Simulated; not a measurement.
Reactions of `CC(N)=O`.

Isolated molecules relaxed with PBE0-D4/def2-TZVP; ΔE leaves out vibrations. CBS: MP2 limit from def2 TZ/QZ plus the TZ coupled-cluster correction, frozen cores. This one scheme is used for every species, atoms too. Open shells (•) are unrestricted, without spin–orbit coupling. Spin–orbit coupling would lower the free atoms: a little for C, O. Each species was taken in one conformer, which may not be the lowest.

```tsv
reaction	HF/CBS(def2) (kcal/mol)	CCSD(T)/CBS(def2) (kcal/mol)
`CC(N)=O` + `CC(C)CS` → `CC(C)C(C)S` + `NC=O`	9.2	5.2
`CC(N)=O` + `CCC` → `CC(C)C(N)=O` + CH₄	-0.4	-3.6
`CC(N)=O` → `NC1CO1`	47.3	41.7
`CC(N)=O` + `C=CSC` → `C=CSCC` + `NC=O`	6.7	3.6
`CC(N)=O` + CH₃NH₂ → `CNC(N)=O` + CH₄	-11.5	-10.7
`CC(N)=O` → 2 C• + 5 H• + N• + O•	608.1	867.0
`CC(N)=O` → `NC=O` + `[CH2]` (triplet)	75.5	109.8
`CC(N)=O` + `FCF` → `CC(=O)C(F)F` + NH₃	14.2	10.5
`CC(N)=O` + `CCC` → `CC(=O)C(C)C` + NH₃	14.3	8.6
```

Largest T1 diagnostic: 0.016, for `NC=O`.

Wall-clock times of runs on species here: PBE0-D4/def2-TZVP vibrational analysis (12 runs), 1.7 s to 3 min each. They ran on 2 to 4 threads of various AMD EPYC and Arm Neoverse processors (where recorded), plus one NVIDIA H100 GPU for one of the runs. Some shared hosts and GPUs; development build.
